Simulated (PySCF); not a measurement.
Geometries of 4 isomers of C4H5FO, from PBE0-D3(BJ)/def2-SVP geometry optimisation, gas phase in PySCF 2.14.0. One conformer each, no zero-point energy, no frequencies.

Question: Which is lowest in electronic energy at this level?
A.
```xyz
11
angstrom
C     -1.622   -0.689    0.206
C     -0.235   -0.407   -0.241
C      0.553    0.568    0.233
C      1.912    0.742   -0.298
O      2.466    0.107   -1.134
F      2.530    1.775    0.296
H     -2.318   -0.642   -0.647
H     -1.696   -1.714    0.605
H     -1.963    0.015    0.978
H      0.187   -1.049   -1.024
H      0.224    1.259    1.013
```
B.
```xyz
11
angstrom
C     -1.760    0.376   -0.156
O     -0.848   -0.443   -0.870
C      0.394   -0.400   -0.446
C      1.628   -0.828   -0.548
C      1.325    0.127    0.542
F      1.242   -0.328    1.846
H     -2.764    0.115   -0.512
H     -1.689    0.188    0.927
H     -1.570    1.443   -0.354
H      2.390   -1.442   -1.019
H      1.693    1.164    0.571
```
C.
```xyz
11
angstrom
O      2.204    0.427    0.422
C      1.054    0.240    0.161
C     -0.130    1.159   -0.120
C     -1.040   -0.050    0.159
F     -2.003   -0.281   -0.779
C      0.169   -1.000    0.104
H     -0.229    2.070    0.488
H     -0.172    1.428   -1.188
H     -1.518   -0.014    1.151
H      0.231   -1.482   -0.886
H      0.302   -1.762    0.886
```
D.
```xyz
11
angstrom
C     -0.683   -0.874    0.966
C     -0.233    0.003    0.062
C     -1.044    1.183   -0.297
O     -0.692    2.012   -1.100
C      1.084   -0.129   -0.636
F      1.756   -1.246   -0.223
H     -1.655   -0.731    1.449
H     -0.092   -1.750    1.243
H     -2.026    1.260    0.236
H      0.924   -0.179   -1.728
H      1.701    0.765   -0.441
```

Answer: A. That is `C/C=C/C(=O)F`, 17.5 kcal/mol below the next.

```tsv
SMILES	atoms numbered as above	E (Eh)	relative (kcal/mol)	relative (kJ/mol)	dipole (D)
C/C=C/C(=O)F	[CH3:1]/[CH:2]=[CH:3]/[C:4](=[O:5])[F:6]	-329.89707	0.0	0.0	3.89
O=C1CC(F)C1	[O:1]=[C:2]1[CH2:3][CH:4]([F:5])[CH2:6]1	-329.86914	17.5	73.3	1.45
C=C(C=O)CF	[CH2:1]=[C:2]([CH:3]=[O:4])[CH2:5][F:6]	-329.85947	23.6	98.7	1.94
COC1=C[C@@H]1F	[CH3:1][O:2][C:3]1=[CH:4][C@@H:5]1[F:6]	-329.79250	65.6	274.6	2.08
```

As drawn, the lowest has a C=O bond, which the highest lacks; the highest has a three-membered ring, which the lowest lacks.

Cost: 4 timed runs behind this (PBE0-D3(BJ)/def2-SVP geometry optimisation; inputs of 11 atoms) needed 17 to 63 s of wall time each, on one thread of Arm Neoverse V1 or Arm Neoverse V2 (where recorded). Some hosts were shared with other jobs.
